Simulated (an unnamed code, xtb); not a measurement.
One start relaxed at several levels (xtb for GFN2-xTB, else the unnamed code in def2-TZVP; correlated levels with the program's default frozen cores; the unnamed code runs unrestricted): C2H3 (intended: SMILES [CH]=C), every atom displaced at random, sigma 0.20 A.

```xyz
5

C      0.4002     0.5247    -0.4946
C      0.0172    -0.2256     0.4341
H     -0.2539     1.1892    -1.1078
H     -1.0853    -0.5845     0.3309
H      0.9217    -0.9038     0.8373
```
Charge 0, spin multiplicity 2.

Bonds are judged by distance (1.2 times the sum of covalent radii, 1.32 for bridging hydrogen, 1.5 where pieces are held stiffly; atoms across a flat four-ring of two O, N, S or halogen bridges, and doubly bridged s-block atoms, are not joined).

The multiplicity alone is fixed; the levels may sit in different spatial states. CCSD(T) was run as well and is left out as doubtful (T1 = 0.044).

```csv
level,first stationary point,lowering from it (kcal/mol),final structure,point group,C–C bonds (Å),C–H bonds (Å),lowest mode (cm⁻¹),"rough cost (core-s, shared machine)"
GFN2-xTB,minimum,0.0,same bonds,Cs,1.288,1.065 to 1.094,654,-
HF,minimum,0.0,same bonds,Cs,1.318,1.070 to 1.079,815,20
r2SCAN,minimum,0.0,same bonds,Cs,1.303,1.080 to 1.093,708,50
MP2,minimum,0.0,same bonds,Cs,…,…,…,60
```

Problem. Estimate the withheld MP2 entries.

Solution. 
- MP2, C–C bonds (Å): 1.281
- MP2, C–H bonds (Å): 1.078 to 1.089
- MP2, lowest mode (cm⁻¹): 736

GFN2-xTB: This xTB method has no spin polarisation; the multiplicity only sets the occupations.
HF: <S²> is 0.97 against 0.75 for a pure state.
r2SCAN: At the end point <S²> = 0.77.
MP2: <S²> of the reference determinant is 0.90 against 0.75 for a pure state.
